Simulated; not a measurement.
The input, for the program:

```yaml
crystal:
  periodic: [false, false, false]
  atoms:
    - {symbol: Ga, position_ang: [0.000000, 0.002103, 1.208897]}
    - {symbol: P, position_ang: [-0.000003, -0.146486, -1.429923]}
    - {symbol: N, position_ang: [0.000005, 0.214334, -2.869247]}
    - {symbol: H, position_ang: [0.000027, 1.377568, 0.189377]}
basis:
  gaussian: {orbitals: STO-3G}
correlation: {active_space: {window: {electrons: 4, orbitals: 7}, fixed_orbitals: true}}
multiplicity: 3
```

```sh
$ dft run in.yaml --threads 1 --pin off --events-out ev --progress --plain --max-ram 2393MiB
```

(1) One thing in this input was set wrong on purpose, beside settings that are merely unusual. What is the gravest fault, and what does the program do?

## Answers

(1) Unknown input key. How the run ends: refused.
```
Error: YAML parse error: error: line 11 column 1: unknown field `multiplicity`, expected one of crystal, accuracy, basis, kpoints, hamiltonian, magnetization, projection, total_charge, correlation, batch, efield, external_charges, scf, relax, neb, saddle, md, ramp, phonons, dielectric, real_time, elastic, magnetic_configurations, gw, evaluate, workflow, output, checkpoint, execution
  --> <input>:11:1
   |
 9 |   gaussian: {orbitals: STO-3G}
10 | correlation: {active_space: {window: {electrons: 4, orbitals: 7},…
11 | multiplicity: 3
   | ^ unknown field `multiplicity`, expected one of crystal, accuracy, basis, kpoints, hamiltonian, magnetization, projection, total_charge, correlation, batch, efield, external_charges, scf, relax, neb, saddle, md, ramp, phonons, dielectric, real_time, elastic, magnetic_configurations, gw, evaluate, workflow, output, checkpoint, execution
```

Timing: the run behind this (4 atoms in its input) lasted 0.03 s of wall time on one thread of Intel Xeon 6975P-C. The host was shared, and the program was a development build.
